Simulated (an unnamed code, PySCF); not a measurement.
This unnamed-code input computes a CCSD(T)/cc-pVDZ energy:

Unnamed-code input:
```yaml
crystal:
  periodic: [false, false, false]
  atoms:
    - {symbol: B, position_ang: [-0.00000000, -0.00000000, -0.81316170]}
    - {symbol: F, position_ang: [0.00000000, 0.00000000, 0.45175650]}
basis:
  gaussian:
    orbitals: cc-pVDZ
magnetization: {spin_polarized: false}
correlation: {method: ccsd_t, electrons: outside_noble_gas}
```

**Question.** Write an input for the same energy in PySCF and say what it gives.

**Answer.** 
```python
from pyscf import gto, scf, mp, cc as ccmod

mol = gto.M(
    atom='''
    B    -0.00000000   -0.00000000   -0.81316170
    F     0.00000000    0.00000000    0.45175650
    ''',
    basis='cc-pvdz',
    charge=0,
    spin=0,
    verbose=4,
)

mf = scf.RHF(mol)
mf.conv_tol = 1e-10
mf.max_cycle = 100
mf.kernel()
mp2 = mp.MP2(mf, frozen=2).run()
cc = ccmod.CCSD(mf, frozen=2)
cc.max_cycle = 100
cc.kernel()
et = cc.ccsd_t()
print(f'E(CCSD(T)) = {cc.e_tot + et:.9f}')
```
It gives -124.37928 Eh, and the unnamed code -124.37928 Eh, a difference of 0.00 mEh.
